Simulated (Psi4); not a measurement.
# CH3S2 (methyldithio radical) at 4 levels

Wanted: a comparison of 4 runs (U-wB97X-3c/vDZP, UB3LYP/6-31G*, UPBE0/def2-SVP, U-r2SCAN/pcseg-2) of CH3S2 (methyldithio radical). 

Program for the calculation: Psi4 1.11.

1 further run of the same task is left out (set aside as unsound or not needed).

## 1. The structure to begin with

CH3S2: 6 atoms, total charge 0, spin state doublet. SMILES: `CS[S]`. The shape is that of a PBE0-D4/def2-TZVP optimisation.

Bond lengths: C1–S2 1.804 Å, S2–S3 1.944 Å, C1–H4 1.092 Å, C1–H5 1.089 Å, C1–H6 1.089 Å. Angles: C1–S2–S3 106.2°, S2–C1–H4 107.3°, S2–C1–H5 109.6°, S2–C1–H6 109.6°, H4–C1–H5 110.1°, H4–C1–H6 110.1°, H5–C1–H6 110.1°.

## 2. A single-point energy at U-wB97X-3c/vDZP (density fitting, core potential, IEF-PCM chlorobenzene) (run 1)

The input, input.dat:

```
memory 1.6 GB

molecule {
  0 2
  C     -0.338500     0.445000    -0.186900
  S      0.027700    -0.841400     1.023300
  S      1.608000    -1.765400     0.369700
  H     -1.223700     0.978400     0.164800
  H      0.505800     1.129500    -0.260400
  H     -0.537100    -0.010200    -1.156500
  units angstrom
  symmetry c1
  no_reorient
  no_com
}

set globals {
  reference uks
  screening schwarz
  pcm       true
}

pcm = {
  Units = Angstrom
  Medium {
    SolverType = IEFPCM
    Solvent = Chlorobenzene
  }
  Cavity {
    Type = GePol
    RadiiSet = UFF
    Scaling = False
    Area = 0.3
    Mode = Implicit
  }
}

e = energy("wb97x-3c")
print_variables()
```

Command:

```console
$ psi4 input.dat output.dat -n 1
```

output.dat:

```text
[...]
    !!!  WARNING: ECP capability is in beta. Please check occupations closely.  !!!
[...]
  Running in c1 symmetry.
[...]
  Nuclear repulsion =   34.589751272933107
[...]
  Multiplicity = 2
[...]
  Nalpha       = 10
  Nbeta        = 9
[...]
    Number of basis functions: 54
[...]
   @DF-UKS iter   1:   -27.79521086872785   -1.25599e+00   8.45674e-03 DIIS/ADIIS
[...]
   @DF-UKS iter  10:   -27.93221592700265   -9.67639e-08   9.53485e-07 DIIS
[...]
   @S^2 Observed:                7.556962057E-01
[...]
    Orbital Energies [Eh]
    ---------------------
    Alpha Occupied:
       1A     -0.988633     2A     -0.859513     3A     -0.733229
       4A     -0.561220     5A     -0.559702     6A     -0.521487
       7A     -0.455877     8A     -0.453507     9A     -0.352074
      10A     -0.327669
    Alpha Virtual:
      11A      0.075774    12A      0.094130    13A      0.123297
      14A      0.136334    15A      0.143546    16A      0.263455
      17A      0.282394    18A      0.291483    19A      0.308347
      20A      0.329810    21A      0.335574    22A      0.360630
      23A      0.370435    24A      0.416951    25A      0.441953
[...]
  @DF-UKS Final Energy:   -27.93221592700265
   => Energetics <=
    Nuclear Repulsion Energy =             34.5897512729331069
    One-Electron Energy =                -111.5774305027375988
    Two-Electron Energy =                  52.9471093821273371
    DFT Exchange-Correlation Energy =      -3.8818535539451364
    Empirical Dispersion Energy =          -0.0054816372479584
    VV10 Nonlocal Energy =                  0.0000000000000000
    PCM Polarization Energy =              -0.0043108881324138
    Total Energy =                        -27.9322159270026518
[...]
 Multipole Moments:
 ------------------------------------------------------------------------------------
     Multipole            Electronic (a.u.)      Nuclear  (a.u.)        Total (a.u.)
 ------------------------------------------------------------------------------------
 L = 1.  Multiply by 2.5417464519 to convert [e a0] to [Debye]
 Dipole X            :        -14.4354589           13.6158547           -0.8196042
 Dipole Y            :         23.2286613          -22.2290374            0.9996239
 Dipole Z            :        -12.3372320           12.0154456           -0.3217864
 Magnitude           :                                                    1.3321207
[...]
```

Standard output:

```text
S matrix is not positive-definite!
Consider changing the average area of the cavity finite elements.
Normally an error, this has been commuted to a warning via patch.
Please report this issue:

S matrix is not positive-definite!
Consider changing the average area of the cavity finite elements.
Normally an error, this has been commuted to a warning via patch.
Please report this issue:

Absolute value of the relative difference between the Gauss' theorem (-33.7059) and computed (-34.0729) values of the total nuclear ASC higher than threshold (0.0108869).
Consider changing the average area of the cavity finite elements.
Normally an error, this has been commuted to a warning via patch.
Please report this issue:

Absolute value of the relative difference between the Gauss' theorem (-33.7059) and computed (-34.0729) values of the total nuclear ASC higher than threshold (0.0108869).
Consider changing the average area of the cavity finite elements.
Normally an error, this has been commuted to a warning via patch.
Please report this issue:
```

It took 14 s on 1 thread of Intel Xeon Platinum 8375C at 2.90GHz (Ice Lake), shared host; peak memory 0.46 GiB.

## 3. Energy and gradient at UB3LYP/6-31G(d) (spherical functions) (run 2)

The input, input.inp:

```
memory 1600 MB

molecule {
  0 2
  C     -0.338500     0.445000    -0.186900
  S      0.027700    -0.841400     1.023300
  S      1.608000    -1.765400     0.369700
  H     -1.223700     0.978400     0.164800
  H      0.505800     1.129500    -0.260400
  H     -0.537100    -0.010200    -1.156500
  units angstrom
  symmetry c1
}

set {
  reference uks
  puream true
  e_convergence 1e-09
  d_convergence 1e-08
  scf_type pk
  dft_radial_points 99
  dft_spherical_points 590
  maxiter 200
}

result, w = gradient("b3lyp/6-31G*", return_wfn=True)
```

Command:

```console
$ psi4 -i input.inp -o input.out -n 1
```

input.out:

```text
[...]
  Running in c1 symmetry.
[...]
  Nuclear repulsion =  142.558683712854787
[...]
  Multiplicity = 2
[...]
  Nalpha       = 21
  Nbeta        = 20
[...]
    Number of basis functions: 56
[...]
   @UKS iter   1:  -836.12594835790719   -1.23988e-01   9.04493e-03 DIIS/ADIIS
[...]
   @UKS iter  13:  -836.26948807005692   -1.02318e-12   4.20107e-09 DIIS
[...]
   @S^2 Observed:                7.525982155E-01
[...]
  @UKS Final Energy:  -836.26948807005692
   => Energetics <=
    Nuclear Repulsion Energy =            142.5586837128547870
    One-Electron Energy =               -1436.3542667012861784
    Two-Electron Energy =                 504.2494080063527235
    DFT Exchange-Correlation Energy =     -46.7233130879783332
    Empirical Dispersion Energy =           0.0000000000000000
    VV10 Nonlocal Energy =                  0.0000000000000000
    Total Energy =                       -836.2694880700569229
[...]
 Multipole Moments:
 ------------------------------------------------------------------------------------
     Multipole            Electronic (a.u.)      Nuclear  (a.u.)        Total (a.u.)
 ------------------------------------------------------------------------------------
 L = 1.  Multiply by 2.5417464519 to convert [e a0] to [Debye]
 Dipole X            :          2.2285185           -2.8375711           -0.6090526
 Dipole Y            :         -3.8504322            4.6512847            0.8008525
 Dipole Z            :          2.3129740           -2.6258264           -0.3128525
 Magnitude           :                                                    1.0536538
[...]
  -Total Gradient:
     Atom            X                  Y                   Z
    ------   -----------------  -----------------  -----------------
       1        0.002168355341    -0.006128565859     0.005254033736
       2        0.015575545812    -0.001522193309    -0.016083730192
       3       -0.018800331312     0.011489846353     0.007156173066
       4        0.001531965723    -0.001432037398     0.000043225607
       5       -0.001070548606    -0.002127131439     0.001090982161
       6        0.000598271221    -0.000283945326     0.002540650021
[...]
```

Run time: 27 s. Hardware: 1 thread of Intel Xeon Platinum 8375C at 2.90GHz (Ice Lake), shared host; peak memory 0.7 GiB.

## 4. A single-point energy at UPBE0/def2-SVP (run 3)

The input, ch3s2.inp:

```
memory 1.6 GB

molecule m {
  0 2
  C     -0.338500     0.445000    -0.186900
  S      0.027700    -0.841400     1.023300
  S      1.608000    -1.765400     0.369700
  H     -1.223700     0.978400     0.164800
  H      0.505800     1.129500    -0.260400
  H     -0.537100    -0.010200    -1.156500
  symmetry c1
  no_reorient
  no_com
}

set basis def2-SVP
set reference uks
set puream true
set e_convergence 1e-09
set d_convergence 1e-08
set scf_type pk
set dft_radial_points 99
set dft_spherical_points 590
set maxiter 200

energy_value, wavefunction = energy("pbe0", return_wfn=True)
oeprop(wavefunction, "DIPOLE", "MULLIKEN_CHARGES", "LOWDIN_CHARGES", title="PBE0")
```

Command:

```console
$ psi4 -n 1 ch3s2.inp ch3s2.out
```

ch3s2.out:

```text
[...]
  Running in c1 symmetry.
[...]
  Nuclear repulsion =  142.558683712854815
[...]
  Multiplicity = 2
[...]
  Nalpha       = 21
  Nbeta        = 20
[...]
    Number of basis functions: 65
[...]
   @UKS iter   1:  -835.53299146803852   -1.23989e-01   7.80129e-03 ADIIS/DIIS
[...]
   @UKS iter  13:  -835.66969760916072   -2.50111e-12   4.67592e-09 DIIS
[...]
   @S^2 Observed:                7.530861732E-01
[...]
  @UKS Final Energy:  -835.66969760916072
   => Energetics <=
    Nuclear Repulsion Energy =            142.5586837128548154
    One-Electron Energy =               -1435.9442424812607442
    Two-Electron Energy =                 501.2333808554776624
    DFT Exchange-Correlation Energy =     -43.5175196962325685
    Empirical Dispersion Energy =           0.0000000000000000
    VV10 Nonlocal Energy =                  0.0000000000000000
    Total Energy =                       -835.6696976091607212
[...]
 Multipole Moments:
 ------------------------------------------------------------------------------------
     Multipole            Electronic (a.u.)      Nuclear  (a.u.)        Total (a.u.)
 ------------------------------------------------------------------------------------
 L = 1.  Multiply by 2.5417464519 to convert [e a0] to [Debye]
 Dipole X            :        -43.7993176           43.2467603           -0.5525572
 Dipole Y            :         70.5462558          -69.8085618            0.7376941
 Dipole Z            :        -37.9309699           37.6329509           -0.2980189
 Magnitude           :                                                    0.9686730
[...]
  Mulliken Charges: (a.u.)
   Center  Symbol    Alpha    Beta     Spin     Total
       1     C     3.07220  3.09216 -0.01996 -0.16436
       2     S     8.15824  7.82352  0.33471  0.01824
       3     S     8.40275  7.74360  0.65915 -0.14635
       4     H     0.45431  0.45539 -0.00109  0.09030
       5     H     0.45625  0.44268  0.01356  0.10107
       6     H     0.45626  0.44264  0.01362  0.10110
   Total alpha = 21.00000, Total beta = 20.00000, Total charge =  0.00000
  Lowdin Charges: (a.u.)
   Center  Symbol    Alpha    Beta     Spin     Total
[...]
```

It took 20 s on 1 thread of Intel Xeon Platinum 8375C at 2.90GHz (Ice Lake), shared host; peak memory 0.78 GiB.

## 5. A single-point energy at U-r2SCAN/pcseg-2 (run 4)

The input, input.dat:

```
memory 1600 mb

molecule {
  0 2
  C     -0.338500     0.445000    -0.186900
  S      0.027700    -0.841400     1.023300
  S      1.608000    -1.765400     0.369700
  H     -1.223700     0.978400     0.164800
  H      0.505800     1.129500    -0.260400
  H     -0.537100    -0.010200    -1.156500
  units angstrom
  symmetry c1
}

set {
  basis pcseg-2
  reference uks
  puream true
  e_convergence 1e-09
  d_convergence 1e-08
  scf_type pk
  dft_radial_points 99
  dft_spherical_points 590
  maxiter 200
}

energy_value, wavefunction = energy("r2scan", return_wfn=True)
oeprop(wavefunction, "LOWDIN_CHARGES", "WIBERG_LOWDIN_INDICES", "MAYER_INDICES", title="R2SCAN")
```

Command:

```console
$ psi4 -n 1 input.dat output.dat
```

output.dat:

```text
[...]
  Running in c1 symmetry.
[...]
  Nuclear repulsion =  142.558683712854787
[...]
  Multiplicity = 2
[...]
  Nalpha       = 21
  Nbeta        = 20
[...]
    Number of basis functions: 140
[...]
   @UKS iter   1:  -835.96884595452184   -3.31265e-02   5.54026e-03 DIIS/ADIIS
[...]
   @UKS iter  13:  -836.25631056724148   -3.62661e-11   8.48484e-09 DIIS
[...]
   @S^2 Observed:                7.549638344E-01
[...]
    Orbital Energies [Eh]
    ---------------------
    Alpha Occupied:
       1A    -88.577020     2A    -88.526659     3A    -10.076397
       4A     -7.902440     5A     -7.854396     6A     -5.847111
       7A     -5.844185     8A     -5.842932     9A     -5.800975
      10A     -5.799742    11A     -5.790177    12A     -0.809954
      13A     -0.695080    14A     -0.571039    15A     -0.427589
      16A     -0.426709    17A     -0.393575    18A     -0.330817
      19A     -0.322165    20A     -0.227917    21A     -0.209587
    Alpha Virtual:
      22A     -0.027320    23A      0.002376    24A      0.037313
      25A      0.076758    26A      0.083144    27A      0.146617
[...]
  @UKS Final Energy:  -836.25631056724148
   => Energetics <=
    Nuclear Repulsion Energy =            142.5586837128547870
    One-Electron Energy =               -1436.6288344387010056
    Two-Electron Energy =                 515.6743505925770705
    DFT Exchange-Correlation Energy =     -57.8605104339723795
    Empirical Dispersion Energy =           0.0000000000000000
    VV10 Nonlocal Energy =                  0.0000000000000000
    Total Energy =                       -836.2563105672414849
[...]
 Multipole Moments:
 ------------------------------------------------------------------------------------
     Multipole            Electronic (a.u.)      Nuclear  (a.u.)        Total (a.u.)
 ------------------------------------------------------------------------------------
 L = 1.  Multiply by 2.5417464519 to convert [e a0] to [Debye]
 Dipole X            :          2.2129832           -2.8375711           -0.6245879
 Dipole Y            :         -3.8573116            4.6512847            0.7939731
 Dipole Z            :          2.3397889           -2.6258264           -0.2860376
 Magnitude           :                                                    1.0499147
[...]
```

Run time: 2.5 min. Hardware: 1 thread of Intel Xeon Platinum 8375C at 2.90GHz (Ice Lake), shared host; peak memory 1.1 GiB.

## 6. Overview of the runs

| run | level | task | radii | energy (Eh) | dipole moment (D) | HOMO energy (eV) | LUMO energy (eV) | wall time |
| --- | --- | --- | --- | --- | --- | --- | --- | --- |
| 1 | U-wB97X-3c/vDZP (density fitting, core potential, IEF-PCM chlorobenzene) | energy | UFF | -27.932216 | 3.39 | -8.92 | -1.50 | 14 s |
| 2 | UB3LYP/6-31G* (spherical functions) | gradient | – | -836.269488 | 2.68 | -6.27 | -3.60 | 27 s |
| 3 | UPBE0/def2-SVP | energy | – | -835.669698 | 2.46 | -6.49 | -3.25 | 20 s |
| 4 | U-r2SCAN/pcseg-2 | energy | – | -836.256311 | 2.67 | -5.70 | -4.17 | 2.5 min |

## 7. Results

| quantity | value |
| --- | --- |
| run 4: total energy | -836.25631 Eh |
| run 4: dipole moment | 2.67 D |
| run 4: HOMO energy (highest over α and β) | -5.70 eV |
| run 4: LUMO energy (lowest over α and β) | -4.17 eV |
| run 4: ⟨S²⟩ | 0.755 |

**Reading.** The dipole moment (its size) runs from 2.46 D (UPBE0/def2-SVP) to 3.39 D (U-wB97X-3c/vDZP). The two ends differ in method and basis and solvent and core potential. Totals of different functionals can't be ranked against each other. Some runs of one species differ in core potentials or relativity; totals across that change don't compare. All runs together took 3.5 min, the longest 2.5 min.
